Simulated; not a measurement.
**One shape, several levels: doublet [C4H12N2]+**

Aim: a comparison of 3 runs (UHF/6-31G*, UPBE0/6-31G*, UMP2/6-31G*) of doublet [C4H12N2]+. 

The results are computed with an electronic-structure code.

21 further runs of the same task are left out: 21 set aside as unsound or not needed. Runs told in other sessions of the task aren't counted.

### 1 The molecule

[C4H12N2]+ has 18 atoms, charge +1, and is taken as a doublet. SMILES of the parent species: `CC(C)(N)CN`. The coordinates come from a PBE0-D4/def2-TZVP relaxation. This is one conformer, not always the lowest. That shape belongs to the parent species and isn't relaxed for this state.

Some bond lengths: C1–C2 1.521 Å, C2–C3 1.526 Å, C2–N4 1.464 Å, C2–C5 1.539 Å, C5–N6 1.446 Å, C1–H7 1.091 Å, C1–H8 1.094 Å, C1–H9 1.093 Å, C3–H10 1.094 Å, C3–H11 1.094 Å, C3–H12 1.094 Å, N4–H13 1.014 Å, N4–H14 1.013 Å, C5–H15 1.098 Å, C5–H16 1.094 Å, N6–H17 1.012 Å. Some angles: C1–C2–C3 109.9°, C1–C2–N4 107.8°, C1–C2–C5 110.9°, C3–C2–N4 112.7°, C3–C2–C5 108.7°, N4–C2–C5 106.8°, C2–C5–N6 116.5°, C2–C1–H7 110.9°, C2–C1–H8 110.7°, C2–C1–H9 110.9°.

### 2 A single-point energy at UHF/6-31G(d) (spherical functions) (run 1)

input.yaml reads:

```yaml
crystal:
  periodic: [false, false, false]
  atoms:
    - {symbol: C, position_ang: [0.301270, -1.355490, 0.576760]}
    - {symbol: C, position_ang: [0.161200, -0.068200, -0.220300]}
    - {symbol: C, position_ang: [1.533350, 0.400300, -0.697460]}
    - {symbol: "N", position_ang: [-0.763140, -0.324680, -1.326430]}
    - {symbol: C, position_ang: [-0.469870, 1.043080, 0.637610]}
    - {symbol: "N", position_ang: [-1.790700, 0.780650, 1.164300]}
    - {symbol: H, position_ang: [-0.674710, -1.717820, 0.904560]}
    - {symbol: H, position_ang: [0.762010, -2.139460, -0.031720]}
    - {symbol: H, position_ang: [0.933180, -1.203010, 1.455020]}
    - {symbol: H, position_ang: [2.209070, 0.588530, 0.142120]}
    - {symbol: H, position_ang: [1.998060, -0.351650, -1.341370]}
    - {symbol: H, position_ang: [1.446640, 1.328390, -1.270830]}
    - {symbol: H, position_ang: [-0.761280, 0.458290, -1.971340]}
    - {symbol: H, position_ang: [-0.469550, -1.138890, -1.853300]}
    - {symbol: H, position_ang: [-0.519110, 1.947970, 0.017280]}
    - {symbol: H, position_ang: [0.204060, 1.280450, 1.466690]}
    - {symbol: H, position_ang: [-1.747850, 0.108200, 1.919160]}
    - {symbol: H, position_ang: [-2.352570, 0.363330, 0.429290]}
basis:
  gaussian:
    orbitals: 6-31G_st_-spherical.json
total_charge: 1
magnetization:
  spin_polarized: true
  initial_magnetization: 1
hamiltonian:
  xc: hf
accuracy: high
output:
  orbitals: {seedname: orbitals}
```

The basis set 6-31G* is read from a file made from the Basis Set Exchange's data (not shown).

Command:

```sh
$ dft run input.yaml --threads 1 --pin off --max-ram 3480MiB --events-out events.jsonl --progress --plain --runs-dir runs
```

The log of the run:

```text
Warning: RAYON_NUM_THREADS=1 ignored (pool sized by the plan → 1); use --threads N
Functional definition: HF
  name "HF"
  exchange = exact_x
  correlation = 0
2838 factors; integrals over basis functions are off by at most 3.5e-9 eV
mean field evaluation 1: about -7260.8436 eV, gradient 3.2e1 eV
mean field evaluation 2: about -7260.8433 eV, gradient 3.2e1 eV
mean field evaluation 4: about -7266.3617 eV, gradient 4.4e0 eV
mean field evaluation 8: about -7266.9015 eV, gradient 5.2e-1 eV
mean field evaluation 16: about -7266.9081 eV, gradient 2.2e-8 eV
mean field -7266.90814088 eV, -267.0539484903 hartree, gradient 2.2e-8 eV, S^2 0.761551; 1 other end points of the search recorded, 0 dependent functions left out
reference -7266.90814088 eV, -267.0539484903 hartree; 25, 24 occupied and 83, 84 virtual orbitals, 2838 factors
Total energy: -7266.90814088 eV, -267.0539484903 hartree
```

Run time: 11 s. Hardware: 1 thread of Arm Neoverse V2, shared host; peak memory 0.51 GiB.

### 3 The energy at UPBE0/6-31G(d) (spherical functions) (run 2)

in.yaml reads:

```yaml
crystal:
  periodic: [false, false, false]
  atoms:
    - symbol: C
      position_ang: [0.301270, -1.355490, 0.576760]
    - symbol: C
      position_ang: [0.161200, -0.068200, -0.220300]
    - symbol: C
      position_ang: [1.533350, 0.400300, -0.697460]
    - symbol: "N"
      position_ang: [-0.763140, -0.324680, -1.326430]
    - symbol: C
      position_ang: [-0.469870, 1.043080, 0.637610]
    - symbol: "N"
      position_ang: [-1.790700, 0.780650, 1.164300]
    - symbol: H
      position_ang: [-0.674710, -1.717820, 0.904560]
    - symbol: H
      position_ang: [0.762010, -2.139460, -0.031720]
    - symbol: H
      position_ang: [0.933180, -1.203010, 1.455020]
    - symbol: H
      position_ang: [2.209070, 0.588530, 0.142120]
    - symbol: H
      position_ang: [1.998060, -0.351650, -1.341370]
    - symbol: H
      position_ang: [1.446640, 1.328390, -1.270830]
    - symbol: H
      position_ang: [-0.761280, 0.458290, -1.971340]
    - symbol: H
      position_ang: [-0.469550, -1.138890, -1.853300]
    - symbol: H
      position_ang: [-0.519110, 1.947970, 0.017280]
    - symbol: H
      position_ang: [0.204060, 1.280450, 1.466690]
    - symbol: H
      position_ang: [-1.747850, 0.108200, 1.919160]
    - symbol: H
      position_ang: [-2.352570, 0.363330, 0.429290]
basis:
  gaussian: {orbitals: 6-31G_st_-spherical.json}
total_charge: 1
magnetization: {spin_polarized: true, initial_magnetization: 1}
hamiltonian: {xc: {name: PBE0}}
accuracy: high
output: {orbitals: {seedname: orbitals}}
```

The basis set 6-31G* is read from a file made from the Basis Set Exchange's data (not shown).

Command:

```sh
$ dft run in.yaml --threads 1 --pin off --max-ram 3480MiB --events-out events.jsonl --progress --plain --runs-dir runs
```

The log of the run:

```text
Warning: RAYON_NUM_THREADS=1 ignored (pool sized by the plan → 1); use --threads N
Functional definition: PBE0
  name "PBE0"
  parameter a = 0.25
  parameter kappa = 0.804
  parameter beta = 0.06672455060314922
  exchange = (1 - a)*pbe_x(kappa = kappa, mu = beta*pi^2/3) + a*exact_x
  correlation = pbe_c(beta = beta)
2838 factors; integrals over basis functions are off by at most 3.5e-9 eV
mean field evaluation 1: about -7292.4849 eV, gradient 5.5e1 eV
mean field evaluation 2: about -7281.2522 eV, gradient 7.0e1 eV
mean field evaluation 4: about -7306.3824 eV, gradient 3.3e0 eV
mean field evaluation 8: about -7306.4485 eV, gradient 3.0e-1 eV
mean field evaluation 16: about -7306.4376 eV, gradient 4.1e-4 eV
mean field evaluation 32: about -7305.3391 eV, gradient 1.2e1 eV
mean field -7306.43760130 eV, -268.5066293663 hartree, gradient 1.7e-8 eV, S^2 0.754580; 2 other end points of the search recorded, 0 dependent functions left out
reference -7306.43760331 eV, -268.5066294405 hartree; 25, 24 occupied and 83, 84 virtual orbitals, 2838 factors
Total energy: -7306.43760331 eV, -268.5066294405 hartree
```

Wall time 25 s (1 thread of Arm Neoverse V2, shared host); peak memory 0.67 GiB.

### 4 The energy at UMP2/6-31G(d) (spherical functions) (run 3)

job.yaml reads:

```yaml
crystal:
  periodic: [false, false, false]
  atoms:
    - {symbol: C, position_ang: [0.301270, -1.355490, 0.576760]}
    - {symbol: C, position_ang: [0.161200, -0.068200, -0.220300]}
    - {symbol: C, position_ang: [1.533350, 0.400300, -0.697460]}
    - {symbol: "N", position_ang: [-0.763140, -0.324680, -1.326430]}
    - {symbol: C, position_ang: [-0.469870, 1.043080, 0.637610]}
    - {symbol: N, position_ang: [-1.790700, 0.780650, 1.164300]}
    - {symbol: H, position_ang: [-0.674710, -1.717820, 0.904560]}
    - {symbol: H, position_ang: [0.762010, -2.139460, -0.031720]}
    - {symbol: H, position_ang: [0.933180, -1.203010, 1.455020]}
    - {symbol: H, position_ang: [2.209070, 0.588530, 0.142120]}
    - {symbol: H, position_ang: [1.998060, -0.351650, -1.341370]}
    - {symbol: H, position_ang: [1.446640, 1.328390, -1.270830]}
    - {symbol: H, position_ang: [-0.761280, 0.458290, -1.971340]}
    - {symbol: H, position_ang: [-0.469550, -1.138890, -1.853300]}
    - {symbol: H, position_ang: [-0.519110, 1.947970, 0.017280]}
    - {symbol: H, position_ang: [0.204060, 1.280450, 1.466690]}
    - {symbol: H, position_ang: [-1.747850, 0.108200, 1.919160]}
    - {symbol: H, position_ang: [-2.352570, 0.363330, 0.429290]}
basis:
  gaussian:
    orbitals: 6-31G_st_-spherical.json
correlation:
  method: mp2
  frozen_orbitals: {C: 1, H: 0, "N": 1}
magnetization:
  spin_polarized: true
  initial_magnetization: 1
accuracy: high
total_charge: 1
```

The basis set 6-31G* is read from a file made from the Basis Set Exchange's data (not shown).

Command:

```sh
$ dft run job.yaml --threads 1 --pin off --max-ram 3480MiB --events-out events.jsonl --progress --plain --runs-dir runs
```

The log of the run:

```text
Warning: RAYON_NUM_THREADS=1 ignored (pool sized by the plan → 1); use --threads N
[... 4 set-up lines as earlier in the session ...]
2838 factors; integrals over basis functions are off by at most 3.5e-9 eV
mean field evaluation 1: about -7260.8436 eV, gradient 3.2e1 eV
mean field evaluation 2: about -7260.8433 eV, gradient 3.2e1 eV
mean field evaluation 4: about -7266.3617 eV, gradient 4.4e0 eV
mean field evaluation 8: about -7266.9015 eV, gradient 5.2e-1 eV
mean field evaluation 16: about -7266.9081 eV, gradient 2.2e-8 eV
mean field -7266.90814088 eV, -267.0539484903 hartree, gradient 2.2e-8 eV, S^2 0.761551; 2 other end points of the search recorded, 0 dependent functions left out
6 core orbitals not correlated: weight in the atoms' cores, before any rotation towards them, 1.000 or more for the frozen orbitals, at most 0.000 for the correlated occupied ones
reference -7266.90814088 eV, -267.0539484903 hartree; 19, 18 occupied and 83, 84 virtual orbitals, 2838 factors
second order -22.23058924 eV of doubles, -0.00000000 eV of singles
Total energy: -7289.13873013 eV, -267.8709075765 hartree
```

Run time: 13 s. Hardware: 1 thread of Arm Neoverse V2, shared host; peak memory 0.51 GiB.

### 5 The series

| run | level | frozen core orbitals | energy (Eh) | HOMO energy (eV) | LUMO energy (eV) | ⟨S²⟩ | wall time |
| --- | --- | --- | --- | --- | --- | --- | --- |
| 1 | UHF/6-31G* (spherical functions) | – | -267.053948 | -15.38 | -5.55 | 0.762 | 11 s |
| 2 | UPBE0/6-31G* (spherical functions) | – | -268.506629 | -12.20 | -10.57 | 0.755 | 25 s |
| 3 | UMP2/6-31G* (spherical functions) | 6 | -267.870908 | – | – | 0.762 | 13 s |

### 6 Summary of results

| quantity | value |
| --- | --- |
| run 3: total energy | -267.87091 Eh |
| run 3: correlation energy (6 core orbitals frozen) | -817.0 mEh |
| run 3: ⟨S²⟩ of the reference determinant | 0.762 |

All runs together took 49 s, the longest 25 s.
